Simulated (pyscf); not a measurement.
Elementary routes open to `[OH][B]([OH])[OH]` + `[H]` [doublet] in the gas phase (doublet surface):
A. `[OH2]` + `[OH][B][OH]` [doublet] (B–O broken; H–O formed)
B. `[O]=[B][OH]` + `[OH2]` + `[H]` [doublet] (H–O, B–O broken; H–O formed)

PySCF, gas phase, ωB97X-D3(BJ)/def2-SVP geometries. MP2 and CC: frozen core, UHF for open shells. ΔMP2 is the change of the MP2 total energy from the triple- to the quadruple-zeta basis.

**Question.** Rank the routes by free-energy barrier at 1200 K, lowest first, for CCSD(T)/def2-TZVPP + ΔMP2(QZVPP) energies (ideal gas, 1 atm, RRHO with modes under 100 cm⁻¹ raised to 100, one conformer, R ln 2 for chiral ones without a mode under 150 cm⁻¹).

**Answer.** A (62.0 kcal/mol), B (77.3 kcal/mol)

Route A is the fastest of these, ahead of the next by 15.3 kcal/mol. The most stable products are those of B (ΔG = +5.4 kcal/mol), whose barrier is 15.3 kcal/mol higher: the kinetic and the thermodynamic product differ. At 298 K A is still the fastest. B: On the product side the descent ends in a bound adduct (not fully relaxed), 11.1 kcal/mol under the separated species and 10.0 kcal/mol under the saddle at ωB97X-D3(BJ)/def2-TZVP. Only these routes are compared; each barrier is that of the saddle found, and lower ones may exist. The CCSD(T) − MP2 part came from the unnamed code, without density fitting, on the same reference.
